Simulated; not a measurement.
in.yaml

```yaml
crystal:
  periodic: [false, false, false]
  atoms:
    - {symbol: B, position_ang: [0.000000, -0.012960, 0.087184]}
    - {symbol: H, position_ang: [0.000000, 0.882712, -1.228960]}
    - {symbol: H, position_ang: [0.000000, -0.012960, 1.261398]}
    - {symbol: H, position_ang: [0.000000, -0.730744, -0.967562]}
basis:
  gaussian: {orbitals: "6-31G*"}
total_charge: 1
magnetization: {spin_polarized: false, initial_magnetization: 1}
correlation: {method: mp2, frozen_orbitals: {B: 20}}
```

```sh
$ dft run in.yaml --threads 1 --pin off --events-out ev --progress --plain --max-ram 2393MiB
```

**Question.** How does this run end?

**Answer.** Refused. The input was made wrong on purpose (wrong frozen-orbital counts), so the run isn't a sound calculation of what was asked.
```
Error: "frozen_orbitals" has no count for H
```

A run of the MP2/6-31G* calculation behind this (4 atoms in its input) lasted 0.03 s of wall time on one thread of Arm Neoverse V1. The host was shared, and the program was a development build.
